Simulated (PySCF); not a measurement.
**C5H10 (trans-2-pentene): levels of theory compared**

Aim: a comparison of 6 runs (HF/STO-3G, HF/def2-SVP, B3LYP/6-31G*, PBE0/def2-SVP, M06-2X/6-311+G**, SVWN5/def2-TZVP) of C5H10 (trans-2-pentene). Input form: a Python script.

Program for the calculation: PySCF 2.14.0.

## 1. The molecule

C5H10 has 15 atoms, charge 0, and is taken as a singlet. As SMILES, `C/C=C/CC`. The shape is that of a PBE0-D4/def2-TZVP optimisation. This is one conformer, not always the lowest.

Bond lengths: C1–C2 1.490 Å, C2–C3 1.327 Å, C3–C4 1.492 Å, C4–C5 1.525 Å, C1–H6 1.092 Å, C1–H7 1.095 Å, C1–H8 1.095 Å, C2–H9 1.090 Å, C3–H10 1.091 Å, C4–H11 1.097 Å, C4–H12 1.094 Å, C5–H13 1.093 Å, C5–H14 1.093 Å, C5–H15 1.092 Å. Some angles: C1–C2–C3 125.2°, C2–C3–C4 125.3°, C3–C4–C5 112.6°, C1–C2–H9 116.4°, C3–C2–H9 118.4°, C2–C1–H6 111.4°, C2–C1–H7 111.2°, C2–C1–H8 111.2°, C2–C3–H10 118.6°, C4–C3–H10 116.1°.

## 2. Energy and gradient at HF/STO-3G (run 1)

Input file calc.py:

```python
import pyscf.grad
from pyscf import gto

molecule = gto.Mole()
molecule.atom = '''
C     -1.628698    -4.018465     2.163113
C      0.134208    -2.267709     0.838131
C     -0.557129    -0.290489    -0.541539
C      1.205343     1.478257    -1.852461
C      0.940441     4.193737    -0.926571
H     -3.595790    -3.467099     1.872889
H     -1.262715    -4.051195     4.199104
H     -1.399682    -5.961935     1.491126
H      2.144575    -2.671128     1.031601
H     -2.567231     0.124816    -0.733100
H      0.835089     1.428142    -3.891872
H      3.151515     0.828172    -1.593153
H     -0.991577     4.880048    -1.182572
H      2.200813     5.462575    -1.958153
H      1.390857     4.332292     1.083418
'''
molecule.verbose = 3
molecule.basis = 'sto-3g'
molecule.spin = 0
molecule.max_memory = 1860
molecule.unit = 'bohr'
molecule.build()

mf = molecule.RHF()
mf.conv_tol = 1e-10
mf.kernel()
if not mf.converged:
    mf = mf.newton().run(mf.mo_coeff, mf.mo_occ)

energy = mf.e_tot
print('E(%s) = %.9f' % ('HF', energy))
grad = mf.Gradients().kernel()
dip = mf.dip_moment()
pop, q = mf.mulliken_pop()
```

Launch:

```console
OMP_NUM_THREADS=1 python calc.py
```

The log of the run:

```text
converged SCF energy = -192.823606005768
E(HF) = -192.823606006
--------------- RHF gradients ---------------
         x                y                z
0 C     0.0178941718     0.0196447619    -0.0143741217
1 C    -0.0151668113    -0.0349510894     0.0258319935
2 C     0.0174479507     0.0349029970    -0.0269388991
3 C    -0.0206390253     0.0030794657     0.0229142550
4 C     0.0030594511    -0.0221497944    -0.0083804164
5 H    -0.0055009424     0.0013872223    -0.0007274887
6 H     0.0009051275    -0.0012699371     0.0052162251
7 H     0.0006552177    -0.0053672931    -0.0007150073
8 H     0.0050411196     0.0009986841    -0.0010465151
9 H    -0.0057254481    -0.0001437172     0.0006871290
10 H    -0.0005605306    -0.0007575322    -0.0051624234
11 H     0.0049335218    -0.0032038131    -0.0000532852
12 H    -0.0055898272     0.0029652415    -0.0001551813
13 H     0.0026335220     0.0044685616    -0.0025971027
14 H     0.0006125027     0.0003962424     0.0055008382
----------------------------------------------
Dipole moment(X, Y, Z, Debye):  0.00845,  0.01278,  0.00408
 ** Mulliken pop  **
pop of  0 C 1s            1.99195
pop of  0 C 2s            1.17943
pop of  0 C 2px           0.99897
pop of  0 C 2py           1.00248
pop of  0 C 2pz           1.00935
pop of  1 C 1s            1.99286
pop of  1 C 2s            1.13808
pop of  1 C 2px           0.96457
pop of  1 C 2py           0.97446
pop of  1 C 2pz           0.98805
pop of  2 C 1s            1.99290
pop of  2 C 2s            1.14078
pop of  2 C 2px           0.96449
pop of  2 C 2py           0.97266
pop of  2 C 2pz           0.98849
pop of  3 C 1s            1.99192
pop of  3 C 2s            1.16928
pop of  3 C 2px           0.99082
pop of  3 C 2py           0.95413
pop of  3 C 2pz           0.99602
pop of  4 C 1s            1.99204
pop of  4 C 2s            1.18344
pop of  4 C 2px           1.01684
pop of  4 C 2py           0.96570
pop of  4 C 2pz           1.01259
pop of  5 H 1s            0.93756
pop of  6 H 1s            0.93705
pop of  7 H 1s            0.93704
pop of  8 H 1s            0.95024
pop of  9 H 1s            0.95190
pop of  10 H 1s           0.94258
pop of  11 H 1s           0.94294
pop of  12 H 1s           0.94373
pop of  13 H 1s           0.94243
pop of  14 H 1s           0.94223
 ** Mulliken atomic charges  **
charge of    0C =     -0.18219
charge of    1C =     -0.05802
charge of    2C =     -0.05931
charge of    3C =     -0.10217
charge of    4C =     -0.17060
charge of    5H =      0.06244
charge of    6H =      0.06295
charge of    7H =      0.06296
charge of    8H =      0.04976
charge of    9H =      0.04810
charge of   10H =      0.05742
charge of   11H =      0.05706
charge of   12H =      0.05627
charge of   13H =      0.05757
charge of   14H =      0.05777
```

Wall time 2.7 s (1 thread of Intel Xeon at 2.70GHz, shared host); peak memory 0.12 GiB.

## 3. Energy and gradient at HF/def2-SVP (run 2)

Input file run.py:

```python
import pyscf.grad
from pyscf import gto

mol = gto.M(
    atom='''
C       -0.861870      -2.126480       1.144670
C        0.071020      -1.200020       0.443520
C       -0.294820      -0.153720      -0.286570
C        0.637840       0.782260      -0.980280
C        0.497660       2.219230      -0.490320
H       -1.902810      -1.834710       0.991090
H       -0.668200      -2.143800       2.222070
H       -0.740680      -3.154920       0.789070
H        1.134860      -1.413500       0.545900
H       -1.358520       0.066050      -0.387940
H        0.441910       0.755740      -2.059490
H        1.667710       0.438250      -0.843060
H       -0.524720       2.582410      -0.625790
H        1.164620       2.890670      -1.036210
H        0.736010       2.292550       0.573320
''',
    basis='def2-svp',
    verbose=3,
    max_memory=1860,
)

mf = mol.RHF()
mf.conv_tol = 1e-10
mf.kernel()
if not mf.converged:
    mf = mf.newton().run(mf.mo_coeff, mf.mo_occ)

etot = mf.e_tot
print('E = %.10f Eh' % etot)
grad = mf.Gradients().kernel()
mf.analyze()
```

Launch:

```console
OMP_NUM_THREADS=1 python run.py
```

The log of the run:

```text
converged SCF energy = -195.007752780802
[... 17 lines left out ...]
MO #8   energy= -0.916728759154061 occ= 2
[... 13 lines left out ...]
MO #22  energy= 0.194702047670849  occ= 0
[... 13 lines left out ...]
MO #36  energy= 0.567875229130828  occ= 0
[... 13 lines left out ...]
MO #50  energy= 0.891744832681643  occ= 0
[... 13 lines left out ...]
MO #64  energy= 1.24329706633768   occ= 0
[... 13 lines left out ...]
MO #78  energy= 1.99703560401975   occ= 0
[... 13 lines left out ...]
MO #92  energy= 2.26898493406138   occ= 0
[... 13 lines left out ...]
MO #106 energy= 2.89657621035439   occ= 0
[... 13 lines left out ...]
MO #120 energy= 3.65039499084891   occ= 0
[... 16 lines left out ...]
Dipole moment(X, Y, Z, Debye):  0.02056, -0.03183,  0.02632
```

It took 35 s on 1 thread of Intel Xeon at 2.70GHz, shared host; peak memory 0.32 GiB.

Run 3 isn't shown in full; the table further down has it.

## 4. Energy and forces at PBE0/def2-SVP (run 4)

Input file job.py:

```python
import pyscf.grad
from pyscf import gto, dft

mol = gto.M(
    atom='''
C     -1.628698    -4.018465     2.163113
C      0.134208    -2.267709     0.838131
C     -0.557129    -0.290489    -0.541539
C      1.205343     1.478257    -1.852461
C      0.940441     4.193737    -0.926571
H     -3.595790    -3.467099     1.872889
H     -1.262715    -4.051195     4.199104
H     -1.399682    -5.961935     1.491126
H      2.144575    -2.671128     1.031601
H     -2.567231     0.124816    -0.733100
H      0.835089     1.428142    -3.891872
H      3.151515     0.828172    -1.593153
H     -0.991577     4.880048    -1.182572
H      2.200813     5.462575    -1.958153
H      1.390857     4.332292     1.083418
''',
    spin=0,
    basis='def2-svp',
    unit='bohr',
    max_memory=1860,
    verbose=3,
)

ks = dft.RKS(mol)
ks.xc = 'pbe0'
ks.grids.level = 5
ks.conv_tol = 1e-10
ks.kernel()
if not ks.converged:
    ks = ks.newton().run(ks.mo_coeff, ks.mo_occ)

etot = ks.e_tot
print(f'total energy: {etot:.8f} hartree')
grad = ks.Gradients().kernel()
ks.analyze()
```

Launch:

```console
OMP_NUM_THREADS=1 python job.py
```

The log of the run:

```text
converged SCF energy = -196.148369076353
[... 17 lines left out ...]
MO #8   energy= -0.692113837606806 occ= 2
[... 13 lines left out ...]
MO #22  energy= 0.0861058909734673 occ= 0
[... 13 lines left out ...]
MO #36  energy= 0.408296430033226  occ= 0
[... 13 lines left out ...]
MO #50  energy= 0.681748230028601  occ= 0
[... 13 lines left out ...]
MO #64  energy= 1.02666672222545   occ= 0
[... 13 lines left out ...]
MO #78  energy= 1.72268948886359   occ= 0
[... 13 lines left out ...]
MO #92  energy= 1.98552613275091   occ= 0
[... 13 lines left out ...]
MO #106 energy= 2.57685860175484   occ= 0
[... 13 lines left out ...]
MO #120 energy= 3.3000300495682    occ= 0
[... 16 lines left out ...]
Dipole moment(X, Y, Z, Debye):  0.01215, -0.04258,  0.03209
```

It took 86 s on 1 thread of Intel Xeon at 2.70GHz, shared host; peak memory 1.3 GiB.

Run 5 isn't shown in full; the table further down has it.

## 5. Energy and gradient at SVWN5/def2-TZVP (run 6)

Input file input.py:

```python
import pyscf.grad
from pyscf import gto, dft

mol = gto.M(
    atom='''
C     -0.861870    -2.126480     1.144670
C      0.071020    -1.200020     0.443520
C     -0.294820    -0.153720    -0.286570
C      0.637840     0.782260    -0.980280
C      0.497660     2.219230    -0.490320
H     -1.902810    -1.834710     0.991090
H     -0.668200    -2.143800     2.222070
H     -0.740680    -3.154920     0.789070
H      1.134860    -1.413500     0.545900
H     -1.358520     0.066050    -0.387940
H      0.441910     0.755740    -2.059490
H      1.667710     0.438250    -0.843060
H     -0.524720     2.582410    -0.625790
H      1.164620     2.890670    -1.036210
H      0.736010     2.292550     0.573320
''',
    verbose=3,
    max_memory=1860,
    charge=0,
    basis='def2-tzvp',
)

calc0 = dft.RKS(mol, xc='svwn')
calc0.grids.level = 5
calc0.conv_tol = 1e-10
calc0.kernel()
if not calc0.converged:
    calc0 = calc0.newton().run(calc0.mo_coeff, calc0.mo_occ)

energy = calc0.e_tot
print('E = %.10f Eh' % energy)
grad = calc0.Gradients().kernel()
dip = calc0.dip_moment()
pop, q = calc0.mulliken_pop()
```

Launch:

```console
OMP_NUM_THREADS=1 python input.py
```

The log of the run:

```text
converged SCF energy = -194.733477370129
[... 9 lines left out ...]
Dipole moment(X, Y, Z, Debye):  0.02504, -0.05310,  0.02274
[... 231 lines left out ...]
charge of   14H =      0.15337
```

It took 5.5 min on 1 thread of Intel Xeon at 2.70GHz, shared host; peak memory 0.82 GiB.

## 6. The series

```csv
run,level,Cartesian functions,integration grid,energy (Eh),dipole moment (D),HOMO energy (eV),LUMO energy (eV),wall time
1,HF/STO-3G,no,–,-192.823606,0.02,-7.88,8.84,2.7 s
2,HF/def2-SVP,no,–,-195.007753,0.05,-9.36,4.72,35 s
3,B3LYP/6-31G* (Cartesian functions),yes,5,-196.539958,0.04,-6.41,0.98,56 s
4,PBE0/def2-SVP,no,5,-196.148369,0.05,-6.87,0.87,86 s
5,M06-2X/6-311+G**,no,5,-196.481851,0.05,-8.12,0.49,4.6 min
6,SVWN5/def2-TZVP,no,5,-194.733477,0.06,-5.96,-0.59,5.5 min
```

## 7. Summary of results

```
                       quantity          value
            run 6: total energy  -194.73348 Eh
           run 6: dipole moment         0.06 D
             run 6: HOMO energy       -5.96 eV
             run 6: LUMO energy       -0.59 eV
           run 6: HOMO–LUMO gap        5.37 eV
run 6: largest force on an atom     0.654 eV/Å
```

What this shows: The dipole moment (its size) runs from 0.02 D (HF/STO-3G) to 0.06 D (SVWN5/def2-TZVP). The two ends differ in method and basis. The HOMO–LUMO gap runs from 5.37 eV (SVWN5/def2-TZVP) to 16.72 eV (HF/STO-3G). Totals of different functionals can't be ranked against each other. In run 1 the basis is minimal, so the values are rough. All runs together took 13 min, the longest 5.5 min.
